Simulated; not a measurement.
Consider the hydrogenolysis of a C–C bond: `C=C(C)CN` + H₂ → `C=CCN` + CH₄.

Program: an electronic-structure code. Geometries: PBE0-D4/def2-TZVP. ΔE: electronic, gas phase. CCSD(T)/CBS adds triple-zeta CCSD(T) − MP2 to the extrapolated MP2 energy (def2 sets, frozen cores). This one scheme is used for every species. DFT in def2-TZVPP. B3LYP here is the variant with VWN-RPA as its local correlation; programs differ in this. Each species was taken in one conformer, which may not be the lowest.

| level | ΔE (kJ/mol) | difference from CCSD(T)/CBS |
| --- | --- | --- |
| PBE-D4 | -43.5 | 3.5 |
| r2SCAN-D4 | -46.0 | 1.0 |
| PBE0-D4 | -46.0 | 1.0 |
| ωB97X-V | -47.1 | -0.1 |
| ωB97M-V | -47.2 | -0.2 |
| PBE | -50.4 | -3.4 |
| r2SCAN | -47.9 | -0.9 |
| B3LYP | -59.9 | -12.9 |
| HF/def2-TZVPP | -69.6 | -22.6 |
| SCS-MP2/def2-TZVPP | -47.5 | -0.5 |
| CCSD/def2-TZVPP | -52.1 | -5.1 |
| CCSD(T)/def2-TZVPP | -47.6 | -0.6 |
| HF/def2-QZVPP | -69.8 | -22.8 |
| MP2/def2-QZVPP | -41.3 | 5.7 |
| HF/CBS(def2) | -69.8 | -22.8 |
| CCSD/CBS(def2) | -51.5 | -4.5 |
| CCSD(T)/CBS | -47.0 | 0 |

Largest T1 diagnostic among the species: 0.010.

In def2-TZVPP, CCSD(T) changes the Hartree–Fock value by +22.0 kJ/mol (the triples alone add +4.5 kJ/mol) and MP2 changes it by +28.0 kJ/mol. The D4 term adds +10.8 kJ/mol with B3LYP and +6.0 kJ/mol with PBE0; it sums over pairs of atoms, weighted by their polarisabilities, and B3LYP, whose exchange is more repulsive, gets the larger term.

CCSD(T)/CBS has its own doubt, a few kJ/mol and more with outer-core shells, so smaller differences from it don't rank the levels.

Wall times of runs on species here (2 to 14 atoms): B97M-V/def2-TZVPP single point (3 runs), 0.15 to 6 s each on 2 threads; PBE0-D4/def2-TZVP vibrational analysis (3 runs), 0.15 to 86 s each on 2 threads; wB97M-V/def2-TZVPP single point (4 runs), 0.15 to 7 s each on 2 to 4 threads; CCSD(T)/def2-TZVPP single point (4 runs), 0.1 s to 2 min each on 2 to 4 threads. The processor was Intel Xeon Platinum 8488C (where recorded). Some hosts were shared, so the times are rough. The program was a development build.
